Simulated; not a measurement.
Task: a polarisability from point charges of AlH6N, SMILES [NH3+][AlH3-], with the DFT code, driven from Python. Give the script and its output. Settings (for the species named): CAM-B3LYP, def2-SVP basis, multiplicity 1.

```xyz
8

N    -0.2653   -0.1400   -0.9616
Al    0.2553    0.0684    0.8407
H     0.1753    0.5832   -1.5877
H    -1.2622    0.1162   -1.0464
H    -0.1303   -1.0721   -1.3332
H    -0.0235    1.5732    1.3516
H     1.8498   -0.2353    0.9386
H    -0.5068   -0.9506    1.7423
```

Script `run_field.py`:
```python
'''Dipole of AlH6N in the field of point charges.'''

import dft as az
import numpy as np

GEOMETRY = '''
N    -0.26530   -0.14000   -0.96160
Al    0.25530    0.06840    0.84070
H     0.17530    0.58320   -1.58770
H    -1.26220    0.11620   -1.04640
H    -0.13030   -1.07210   -1.33320
H    -0.02350    1.57320    1.35160
H     1.84980   -0.23530    0.93860
H    -0.50680   -0.95060    1.74230
'''


def main() -> None:
    alh6n = az.Crystal.molecule()
    for line in GEOMETRY.strip().splitlines():
        symbol, *xyz = line.split()
        alh6n = alh6n.atom(symbol, [float(v) for v in xyz])

    setup = alh6n.calculation()
    setup = setup.basis(gaussian='def2-SVP')
    setup = setup.functional('CAM-B3LYP')
    setup = setup.forces()
    # charges +q and -q at -R and +R make a nearly even field 2 k q / R^2 at the centre
    centre = np.mean([site.position_ang for site in alh6n.cartesian_sites], axis=0)
    field = 2 * 14.399645 * 2.0 / 40.0 ** 2


    def dipole(axis, sign):
        arm = 40.0 * np.eye(3)[axis]
        pair = [{'charge': sign * 2.0, 'position_ang': (centre - arm).tolist()}, {'charge': -sign * 2.0, 'position_ang': (centre + arm).tolist()}]
        deck = setup.input().set(az.key.basis.gaussian.point_charges, pair)
        return np.array(az.Session.from_dict(deck).plan().execute().report['charge_distribution']['dipole_moment_e_ang'])


    print(f'field {field:.4f} V/A')
    alpha = np.array([(dipole(axis, 1) - dipole(axis, -1)) / (2 * field) * 14.399645 for axis in range(3)])
    print('polarisability tensor (A^3)')
    print(np.array2string(alpha, precision=3, suppress_small=True))
    print(f'mean {np.trace(alpha) / 3:.3f} A^3 = {np.trace(alpha) / 3 / 0.14818471:.2f} bohr^3')


if __name__ == '__main__':
    main()
```

```console
$ python run_field.py
field 0.0360 V/A
polarisability tensor (A^3)
[[ 5.336 -0.059 -0.11 ]
 [-0.057  5.369 -0.032]
 [-0.115 -0.037  4.954]]
mean 5.220 A^3 = 35.22 bohr^3
```

The settings weren't tested for convergence. The geometry is a force-field or estimated start, not a minimum of this method, and the basis set is short of its limit. The field of two point charges is only nearly even. Without diffuse functions polarisabilities are unreliable, as a rule too low, and they change with the bond lengths of this unrelaxed start. Hardware and time: 9 s on 1 thread of Arm Neoverse V2 (shared host), peak memory 0.18 GiB.

(Lines on the test bed's own set-up are left out of the output.)
